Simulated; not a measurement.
in.yaml

```yaml
crystal:
  periodic: [false, false, false]
  atoms:
    - {symbol: B, position_ang: [0.000000, 0.000000, 0.000000]}
    - {symbol: Li, position_ang: [0.000000, 0.000000, 2.639000]}
basis:
  gaussian: {orbitals: aug-cc-pVDZ}
total_charge: 1
magnetization: {spin_polarized: false, initial_magnetization: 1}
correlation: {method: ccsdt, electrons: outside_noble_gas}
output: {forces: true}
```

```sh
$ dft run in.yaml --threads 1 --pin off --events-out ev --progress --plain --max-ram 2393MiB
```

Log:

```
736 factors; integrals over basis functions are off by at most 2.2e-7 eV
mean field evaluation 1: about -864.8598 eV, gradient 5.1e0 eV
mean field evaluation 2: about -864.8627 eV, gradient 5.1e0 eV
mean field evaluation 4: about -865.1108 eV, gradient 6.3e-1 eV
mean field evaluation 8: about -865.1274 eV, gradient 1.7e-3 eV
mean field evaluation 16: about -865.1215 eV, gradient 3.9e-1 eV
mean field evaluation 32: about -864.7611 eV, gradient 1.5e0 eV
mean field evaluation 64: about -864.4047 eV, gradient 3.5e-1 eV
mean field evaluation 96: about -859.9631 eV, gradient 8.7e-3 eV
mean field evaluation 128: about -858.8302 eV, gradient 8.8e-2 eV
mean field -865.12739311 eV, -31.7928452924 hartree, gradient 9.9e-6 eV, S^2 0.750000; 7 other end points of the search recorded, 0 dependent functions left out
mean field evaluation 160: about -865.2195 eV, gradient 1.7e-1 eV
determinant -865.12739311 eV, -31.7928452924 hartree, with singles and doubles -866.79263351 eV, -31.8540417485 hartree
determinant -864.40606770 eV, -31.7663370726 hartree, with singles and doubles -866.13902219 eV, -31.8300219753 hartree
2 core orbitals not correlated: weight in the atoms' cores, before any rotation towards them, 1.000 or more for the frozen orbitals, at most 0.000 for the correlated occupied ones
reference -865.12739311 eV, -31.7928452924 hartree; 2, 1 occupied and 42, 43 virtual orbitals, 736 factors
second order -1.00623622 eV of doubles, -0.05816166 eV of singles
cycle   1  -1.40571902 eV  change   -3.4e-1 eV  update   6.3e-2
cycle   2  -1.65788847 eV  change   -2.5e-1 eV  update   3.3e-2
cycle   3  -1.68567131 eV  change   -2.8e-2 eV  update   1.0e-2
cycle   4  -1.69221002 eV  change   -6.5e-3 eV  update   3.9e-3
cycle   5  -1.69146973 eV  change    7.4e-4 eV  update   2.0e-3
cycle   6  -1.69066952 eV  change    8.0e-4 eV  update   6.7e-4
cycle   7  -1.69128994 eV  change   -6.2e-4 eV  update   2.6e-4
cycle   8  -1.69148142 eV  change   -1.9e-4 eV  update   1.0e-4
cycle   9  -1.69137612 eV  change    1.1e-4 eV  update   3.9e-5
cycle  10  -1.69137574 eV  change    3.8e-7 eV  update   1.5e-5
cycle  11  -1.69137625 eV  change   -5.1e-7 eV  update   5.6e-6
cycle  12  -1.69138054 eV  change   -4.3e-6 eV  update   2.3e-6
cycle  13  -1.69138033 eV  change    2.0e-7 eV  update   9.5e-7
cycle  14  -1.69137980 eV  change    5.3e-7 eV  update   6.2e-7
cycle  15  -1.69137985 eV  change   -4.4e-8 eV  update   3.3e-7
the calculation of the forces begins
Total energy: -866.81877296 eV, -31.8550023554 hartree
Atom 0 at     0.000000     0.000000     0.000000 Å, force    -0.000000     0.000000     0.117644 eV/Å
Atom 1 at     0.000000     0.000000     2.639000 Å, force     0.000000    -0.000000    -0.117644 eV/Å
Dipole moment:    -0.000000    -0.000000     1.201984 e Å
```

Forces (eV/Å):
```
B    0.000  0.000  0.118
Li   0.000  0.000 -0.118
```

Ran on 1 thread of Arm Neoverse N1, shared host: 34 s wall, 0.31 GiB peak host memory.
